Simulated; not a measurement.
Spin states of [SiH2]+, started from a rough parent molecule geometry. Each multiplicity (2, 4) was relaxed separately from this start (or a copy with other small noise):

```xyz
3

Si     0.0040     0.0152     0.6600
H     -0.0115    -1.1317    -0.3285
H      0.0075     1.1165    -0.3315
```

Charge 1. Energies are electronic, without zero-point terms. Only these multiplicities were tried. The multiplicity alone is fixed; the spatial state is the one that the search reached.

Q: Give the order of the spin states from B3LYP (VWN5)/def2-TZVP (unrestricted).

A: Doublet < quartet. The doublet lies lowest; the quartet follows 85.6 kcal/mol above it.

```
state    ΔE (kcal/mol)  <S²>  point group                                                          bonding  Hessian
-------  -------------  ----  -----------  ---------------------------------------------------------------  -------
doublet            0.0  0.75          C2v                                           same bonds, bent, 119°  minimum
quartet           85.6  3.75          C2v  same bonds, bent, 74°, with the ligands H···H only 1.97 Å apart  minimum
```

- doublet: distances Si1–H2 1.490 Å, Si1–H3 1.490 Å; angles at Si1 119°.
- quartet: distances Si1–H2 1.641 Å, Si1–H3 1.641 Å; angles at Si1 74°.
